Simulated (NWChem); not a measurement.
acetone (C$_{3}$H$_{6}$O); SMILES CC(C)=O

Results from NWChem. Pople sets run with spherical d functions. Geometry: optimised at PBE0/def2-SVP.

### Question
Taking B3LYP/aug-cc-pVTZ as the yardstick, which of these has the fewest basis functions while keeping “highest occupied level (eV)” within 0.1 eV of it: B3LYP/def2-SVPD; B3LYP/6-31G*; B3LYP/6-311++G**; B3LYP/STO-3G; B3LYP/6-31+G*; B3LYP/3-21G; B3LYP/def2-SVP; B3LYP/def2-TZVP?

### Answer
B3LYP/6-31+G* (a larger set in the list lies outside the tolerance).
```
level              basis functions  highest occupied level (eV)
-----------------  ---------------  ---------------------------
B3LYP/STO-3G                    26                        -3.85
B3LYP/3-21G                     48                        -6.43
B3LYP/6-31G*                    68                        -6.63
B3LYP/6-31+G*                   84                        -7.02
B3LYP/def2-SVP                  86                        -6.79
B3LYP/6-311++G**               130                        -7.06
B3LYP/def2-SVPD                131                        -7.09
B3LYP/def2-TZVP                160                        -7.00
B3LYP/aug-cc-pVTZ              322                        -7.04
```

The yardstick is one finite set, not the basis-set limit.
